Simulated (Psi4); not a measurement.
# CAM-B3LYP/pcseg-2 (density fitting, sweep point 10) run of C2H7P (dimethylphosphine)

What is the vertical electron affinity of C2H7P (dimethylphosphine) at CAM-B3LYP/pcseg-2 (density fitting, sweep point 10)? The job is set up through a Python script.

The calculation is run with Psi4 1.11.

### Step 1. The system as given

The species is C2H7P (10 atoms), meant as a singlet with charge 0. As SMILES, `CPC`. The shape is that of a PBE0-D4/def2-TZVP optimisation.

Bond lengths: C1–P2 1.844 Å, P2–C3 1.844 Å, C1–H4 1.092 Å, C1–H5 1.092 Å, C1–H6 1.092 Å, P2–H7 1.422 Å, C3–H8 1.092 Å, C3–H9 1.092 Å, C3–H10 1.092 Å. Some angles: C1–P2–C3 100.2°, C1–P2–H7 97.1°, C3–P2–H7 97.1°, P2–C1–H4 113.1°, P2–C1–H5 109.3°, P2–C1–H6 108.8°, P2–C3–H8 108.8°, P2–C3–H9 109.3°, P2–C3–H10 113.1°, H4–C1–H5 109.1°.

### Step 2. The energy at CAM-B3LYP/pcseg-2 (density fitting, sweep point 10)

run.py

```python
import psi4

psi4.set_memory('1600 MB')
psi4.set_num_threads(1)
psi4.core.set_output_file('c2h7p.out', False)

geom = psi4.geometry("""
0 1
C     -0.939890     0.562750    -0.912230
P      0.641740     0.851990    -0.010090
C      0.649850    -0.610720     1.112180
H     -1.045210    -0.461770    -1.274720
H     -1.003490     1.248870    -1.759000
H     -1.773550     0.787080    -0.243020
H      1.509100     0.316840    -1.001430
H     -0.090800    -0.454900     1.899770
H      1.627440    -0.693200     1.591080
H      0.424820    -1.546950     0.597430
units angstrom
symmetry c1
""")

psi4.set_options({
    'puream': True,
    'scf_type': 'df',
    'dft_radial_points': 99,
    'dft_spherical_points': 590,
})

result, w = psi4.energy('cam-b3lyp/pcseg-2', molecule=geom, return_wfn=True)
print(f'cam-b3lyp/pcseg-2 energy: {result:.10f} Eh')
```

Started as:

```sh
$ python run.py
```

c2h7p.out:

```text
[...]
  Running in c1 symmetry.
[...]
  Nuclear repulsion =  113.554273228742375
[...]
  Multiplicity = 1
[...]
  Nalpha       = 17
  Nbeta        = 17
[...]
    Number of basis functions: 192
[...]
   @DF-RKS iter   1:  -421.46394900984330   -2.63546e-01   4.22897e-03 ADIIS/DIIS
[...]
   @DF-RKS iter   7:  -421.78283932444708   -3.34418e-07   8.20919e-07 DIIS
[...]
    Orbital Energies [Eh]
    ---------------------
    Doubly Occupied:
       1A    -77.098640     2A    -10.241082     3A    -10.241075
       4A     -6.603947     5A     -4.765771     6A     -4.765626
       7A     -4.760776     8A     -0.830907     9A     -0.771492
      10A     -0.632947    11A     -0.505315    12A     -0.497122
      13A     -0.472255    14A     -0.467734    15A     -0.402907
      16A     -0.397900    17A     -0.294226
[...]
  @DF-RKS Final Energy:  -421.78283932444708
   => Energetics <=
    Nuclear Repulsion Energy =            113.5542732287423746
    One-Electron Energy =                -804.4352428864729063
    Two-Electron Energy =                 296.3880557288529189
    DFT Exchange-Correlation Energy =     -27.2899253955695116
    Empirical Dispersion Energy =           0.0000000000000000
    VV10 Nonlocal Energy =                  0.0000000000000000
    Total Energy =                       -421.7828393244470817
[...]
 Multipole Moments:
 ------------------------------------------------------------------------------------
     Multipole            Electronic (a.u.)      Nuclear  (a.u.)        Total (a.u.)
 ------------------------------------------------------------------------------------
 L = 1.  Multiply by 2.5417464519 to convert [e a0] to [Debye]
 Dipole X            :          2.1486518           -2.3793677           -0.2307160
 Dipole Y            :          3.3685484           -3.8119923           -0.4434438
 Dipole Z            :          0.2652879           -0.3411502           -0.0758623
 Magnitude           :                                                    0.5055960
[...]
```

On the terminal:

```text
cam-b3lyp/pcseg-2 energy: -421.7828393244 Eh
```

Run time: 53 s. Hardware: 1 thread of Intel Xeon at 2.70GHz, shared host; peak memory 1.4 GiB.

### Step 3. The doublet anion

job.py

```python
import psi4

psi4.set_memory('1600 MB')
psi4.set_num_threads(1)
psi4.set_output_file('c2h7p.out', False)

molecule = psi4.geometry("""
-1 2
C     -0.939890     0.562750    -0.912230
P      0.641740     0.851990    -0.010090
C      0.649850    -0.610720     1.112180
H     -1.045210    -0.461770    -1.274720
H     -1.003490     1.248870    -1.759000
H     -1.773550     0.787080    -0.243020
H      1.509100     0.316840    -1.001430
H     -0.090800    -0.454900     1.899770
H      1.627440    -0.693200     1.591080
H      0.424820    -1.546950     0.597430
symmetry c1
""")

psi4.set_options({
    'basis': 'pcseg-2',
    'reference': 'uks',
    'puream': True,
    'scf_type': 'df',
    'dft_radial_points': 99,
    'dft_spherical_points': 590,
    'maxiter': 100,
})

e_tot = psi4.energy("cam-b3lyp", molecule=molecule)
print(f'cam-b3lyp energy: {e_tot:.10f} Eh')
```

Started as:

```sh
$ python job.py
```

c2h7p.out:

```text
[...]
  Running in c1 symmetry.
[...]
  Nuclear repulsion =  113.554273228742375
[...]
  Multiplicity = 2
[...]
  Nalpha       = 18
  Nbeta        = 17
[...]
    Number of basis functions: 192
[...]
   @DF-UKS iter   1:  -421.17998928878399    2.04141e-02   5.00819e-03 ADIIS/DIIS
[...]
   @DF-UKS iter  10:  -421.70287284093035   -2.75126e-07   6.02973e-07 DIIS
[...]
   @S^2 Observed:                7.517747835E-01
[...]
    Orbital Energies [Eh]
    ---------------------
    Alpha Occupied:
       1A    -76.922625     2A    -10.066313     3A    -10.066304
       4A     -6.426501     5A     -4.588710     6A     -4.588046
       7A     -4.583829     8A     -0.659729     9A     -0.602343
      10A     -0.461443    11A     -0.336516    12A     -0.326780
      13A     -0.302595    14A     -0.300301    15A     -0.232783
      16A     -0.225968    17A     -0.123620    18A      0.102811
    Alpha Virtual:
      19A      0.171877    20A      0.220025    21A      0.225415
      22A      0.240054    23A      0.253595    24A      0.269473
      25A      0.270969    26A      0.275011    27A      0.337377
[...]
  @DF-UKS Final Energy:  -421.70287284093035
   => Energetics <=
    Nuclear Repulsion Energy =            113.5542732287423746
    One-Electron Energy =                -810.2380224985528230
    Two-Electron Energy =                 302.3503364888645706
    DFT Exchange-Correlation Energy =     -27.3694600599844478
    Empirical Dispersion Energy =           0.0000000000000000
    VV10 Nonlocal Energy =                  0.0000000000000000
    Total Energy =                       -421.7028728409303540
[...]
 Multipole Moments:
 ------------------------------------------------------------------------------------
     Multipole            Electronic (a.u.)      Nuclear  (a.u.)        Total (a.u.)
 ------------------------------------------------------------------------------------
 L = 1.  Multiply by 2.5417464519 to convert [e a0] to [Debye]
 Dipole X            :          2.2063180           -2.3793677           -0.1730498
 Dipole Y            :          3.5171960           -3.8119923           -0.2947962
 Dipole Z            :          0.3067096           -0.3411502           -0.0344405
 Magnitude           :                                                    0.3435654
[...]
```

Standard output:

```text
cam-b3lyp energy: -421.7028728409 Eh
```

Wall time 95 s (1 thread of Intel Xeon at 2.70GHz, shared host); peak memory 1.4 GiB.

### Step 4. Summary of results

At CAM-B3LYP/pcseg-2 (density fitting, sweep point 10):

| quantity | value |
| --- | --- |
| singlet C2H7P: total energy | -421.78284 Eh |
| singlet C2H7P: dipole moment | 1.29 D |
| singlet C2H7P: HOMO energy | -8.01 eV |
| singlet C2H7P: LUMO energy | 1.12 eV |
| singlet C2H7P: HOMO–LUMO gap | 9.12 eV |
| doublet anion: total energy | -421.70287 Eh |
| doublet anion: HOMO energy (highest over α and β) | 2.80 eV |
| doublet anion: LUMO energy (lowest over α and β) | 4.68 eV |
| doublet anion: ⟨S²⟩ | 0.752 |
| vertical electron affinity (to the doublet anion) | -2.176 eV |

In words: The anion lies 2.18 eV (50 kcal/mol) above the neutral: the electron isn't bound at this level, and such a value depends on the basis. Without diffuse functions anions come out too high. The HOMO (doublet anion) lies at positive energy, 2.80 eV; only total energies tell whether the electron is bound.
